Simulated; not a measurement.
CsCl-type TlCl was calculated with r²SCAN+SOC (PAW).

Settings: plane-wave cutoff 560 eV, 10×10×10 k mesh, Fermi–Dirac smearing 0.01 eV, PAW data made under PBE.

Pressure at four volumes; x = ln(V/28.106 Å³). One pressure is withheld.

```
V (Å³/atom)        x  P (GPa)
-----------  -------  -------
26.420       -0.0619    2.061
28.106        0.0000   -0.002
29.230        0.0392   -1.015
29.792        0.0583        ?
```

Problem. Pass a parabola P(x) through the three rows shown, estimate the bulk modulus and its pressure derivative near zero pressure, and predict the withheld pressure.

Solution. Slopes between the rows: (-0.002 − (2.061))/(0.0000 − (-0.0619)) = -33.33 and (-1.015 − (-0.002))/(0.0392 − (0.0000)) = -25.84 GPa. Their difference over the span 0.1011 is c = 7.49/0.1011 = 74.1 GPa, so P(x) = 2.061 + (-33.33)(x − (-0.0619)) + 74.1 (x − (-0.0619))(x − (0.0000)). At the middle row B = −dP/dx = −[-33.33 + 74.1 × 0.0619] = 28.7 GPa, and B′ = dB/dP = 2c/B = 5.2. At x = 0.0583 the parabola gives -1.426 GPa; the run gives -1.437 GPa. The Birch–Murnaghan fit to the energies at all volumes has B0 = 28.5 GPa and B′ = 5.1.
